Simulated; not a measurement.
Program: an electronic-structure code.

A structure relaxed at PBE0-D4/def2-TZVP, charge 0, multiplicity 1:

| atom | x (Å) | y (Å) | z (Å) |
| --- | --- | --- | --- |
| C1 | 0.021 | -0.953 | -0.595 |
| C2 | 0.012 | 0.334 | 0.089 |
| C3 | -0.094 | 1.100 | 1.102 |
| S4 | 0.237 | 2.099 | -0.398 |
| H5 | -0.747 | -0.969 | -1.373 |
| H6 | -0.162 | -1.767 | 0.109 |
| H7 | 0.987 | -1.111 | -1.084 |
| H8 | -0.255 | 1.267 | 2.151 |

Give its formula and SMILES.

C3H4S, `CC1=CS1`.

Point group (tolerance 0.08 Å, 0.16 Å for H)?

Cs.

Summarise the bond lengths by kind.

2 × C–C 1.274 to 1.458 Å; 4 × C–H 1.075 to 1.094 Å; 2 × C–S 1.832 to 1.845 Å.

Wall-clock time of a run on this molecule: PBE0-D4/def2-TZVP vibrational analysis, 80 s. It ran on 2 threads of Arm Neoverse V2. Shared host; development build.
